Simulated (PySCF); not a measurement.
**AlH5S (Al(H2S)H3) at 6 levels**

Aim: a comparison of 6 runs (M06-2X/STO-3G, r2SCAN/STO-3G, CCSDT(Q)/STO-3G, CCSDT/STO-3G, CCSDTQ/STO-3G, FCI/STO-3G) of AlH5S (Al(H2S)H3). 

The calculation is run with PySCF 2.14.0.

### 1 The molecule

AlH5S has 7 atoms, charge 0, and is taken as a singlet. SMILES: `[H][Al]([H])([H])<-[SH2]`. The start is not the relaxed shape. At this shape the atoms don't form one bonded unit as the SMILES string has it.

Bond lengths: Al1–S2 2.471 Å, S2–H4 1.332 Å, Al1–H5 1.563 Å, Al1–H6 1.577 Å, Al1–H7 1.563 Å. Angles: Al1–S2–H4 90.1°, S2–Al1–H5 96.0°, S2–Al1–H6 92.1°, S2–Al1–H7 95.6°, H5–Al1–H6 118.7°, H5–Al1–H7 120.8°, H6–Al1–H7 118.6°.

### 2 A single-point energy at M06-2X/STO-3G (run 1)

Input file job.py:

```python
from pyscf import gto, dft

mol = gto.Mole()
mol.atom = '''
Al    -0.572835    -3.326827    -1.971428
S     -0.531204    -3.383462     2.697140
H      0.968674     1.946664     2.806772
H     -2.982765    -2.814182     2.730191
H      2.360682    -3.261102    -2.306004
H     -2.076943    -0.754475    -2.036945
H     -2.074335    -5.850802    -2.278509
'''
mol.charge = 0
mol.spin = 0
mol.basis = 'sto-3g'
mol.max_memory = 1860
mol.unit = 'bohr'
mol.verbose = 3
mol.build()

mf = dft.RKS(mol)
mf.xc = 'm06-2x'
mf.conv_tol = 1e-10
mf.grids.level = 5
mf.kernel()
if not mf.converged:
    mf = mf.newton().run(mf.mo_coeff, mf.mo_occ)

e_tot = mf.e_tot
print('E(%s) = %.9f' % ('M06-2X', e_tot))
```

Run with:

```sh
OMP_NUM_THREADS=1 python job.py
```

Standard output:

```text
converged SCF energy = -636.005009833896
E(M06-2X) = -636.005009834
```

Wall time 6 s (1 thread of Intel Xeon 6975P-C (Granite Rapids), shared host); peak memory 0.22 GiB.

### 3 A single-point energy at r2SCAN/STO-3G (run 2)

Input file input.py:

```python
from pyscf import gto, dft

molecule = gto.M(
    atom=[
    ('Al', (-0.303131, -1.760481, -1.043235)),
    ('S', (-0.281101, -1.790451, 1.427265)),
    ('H', (0.512600, 1.030130, 1.485280)),
    ('H', (-1.578411, -1.489201, 1.444755)),
    ('H', (1.249219, -1.725701, -1.220285)),
    ('H', (-1.099071, -0.399251, -1.077905)),
    ('H', (-1.097691, -3.096111, -1.205735)),
],
    verbose=4,
    max_memory=1860,
    basis='sto-3g',
)

mf = dft.RKS(molecule, xc='r2scan')
mf.grids.level = 5
mf.conv_tol = 1e-10
mf.kernel()
if not mf.converged:
    mf = mf.newton().run(mf.mo_coeff, mf.mo_occ)

e_tot = mf.e_tot
print('E = %.10f Eh' % e_tot)
```

Run with:

```sh
OMP_NUM_THREADS=1 python input.py
```

Standard output:

```text
PySCF version 2.14.0

[... 132 lines left out ...]
converged SCF energy = -635.984415974107
E = -635.9844159741 Eh
```

Wall time 13 s (1 thread of Intel Xeon 6975P-C (Granite Rapids), shared host); peak memory 0.22 GiB.

Runs 3 to 5 aren't shown in full; the table further down has their settings and results.

### 4 A single-point energy at FCI/STO-3G (run 6)

Input file input.xyz:

```xyz
7
AlH5S
Al    -0.303131    -1.760481    -1.043235
S     -0.281101    -1.790451     1.427265
H      0.512600     1.030130     1.485280
H     -1.578411    -1.489201     1.444755
H      1.249219    -1.725701    -1.220285
H     -1.099071    -0.399251    -1.077905
H     -1.097691    -3.096111    -1.205735
```

Input file input.py:

```python
from pyscf import gto, scf, mcscf

molecule = gto.Mole()
molecule.atom = 'input.xyz'
molecule.verbose = 3
molecule.basis = 'sto-3g'
molecule.max_memory = 1860
molecule.build()

mf = scf.RHF(molecule)
mf.conv_tol = 1e-10
mf.kernel()
if not mf.converged:
    mf = mf.newton().run(mf.mo_coeff, mf.mo_occ)

cas = mcscf.CASCI(mf, mf.mo_coeff.shape[-1] - 10, (molecule.nelec[0] - 10, molecule.nelec[1] - 10))  # full CI above the frozen core
cas.fix_spin_(ss=0.0)
cas.kernel()
etot = cas.e_tot
print('Final energy', etot)
```

Run with:

```sh
OMP_NUM_THREADS=1 python input.py
```

Standard output:

```text
converged SCF energy = -634.740075182492
CASCI E = -635.008393933252  E(CI) = -30.4595381722482  S^2 = 0.0000000
Final energy -635.0083939332519
```

It took 57 s on 1 thread of Intel Xeon 6975P-C (Granite Rapids), shared host; peak memory 0.75 GiB.

### 5 All runs side by side

| run | level | integration grid | frozen core orbitals | energy (Eh) | dipole moment (D) of the reference | HOMO energy (eV) | LUMO energy (eV) | wall time |
| --- | --- | --- | --- | --- | --- | --- | --- | --- |
| 1 | M06-2X/STO-3G | 5 | – | -636.005010 | 2.96 | -5.85 | -2.36 | 6 s |
| 2 | r2SCAN/STO-3G | 5 | – | -635.984416 | 2.13 | -4.11 | -3.53 | 13 s |
| 3 | CCSDT(Q)/STO-3G | – | 10 | -635.008395 | 3.23 | -6.69 | -0.31 | 1.6 s |
| 4 | CCSDT/STO-3G | – | 10 | -635.008421 | 3.23 | -6.69 | -0.31 | 1.2 s |
| 5 | CCSDTQ/STO-3G | – | 10 | -635.008390 | 3.23 | -6.69 | -0.31 | 38 s |
| 6 | FCI/STO-3G | – | 10 | -635.008394 | 3.23 | -6.69 | -0.31 | 57 s |

### 6 Summary of results

| quantity | value |
| --- | --- |
| run 6: total energy | -635.00839 Eh |
| run 6: dipole moment (Hartree–Fock density) | 3.23 D |
| run 6: HOMO energy (Hartree–Fock orbitals) | -6.69 eV |
| run 6: LUMO energy (Hartree–Fock orbitals) | -0.31 eV |
| run 6: HOMO–LUMO gap (Hartree–Fock orbitals) | 6.38 eV |
| run 6: correlation energy (10 core orbitals frozen) | -268.3 mEh |

In words: Against full CI in this basis: CCSDT(Q) -0.0 mEh; CCSDT -0.0 mEh; CCSDTQ +0.0 mEh. Totals of different functionals can't be ranked against each other. All runs together took 1.9 min, the longest 57 s.
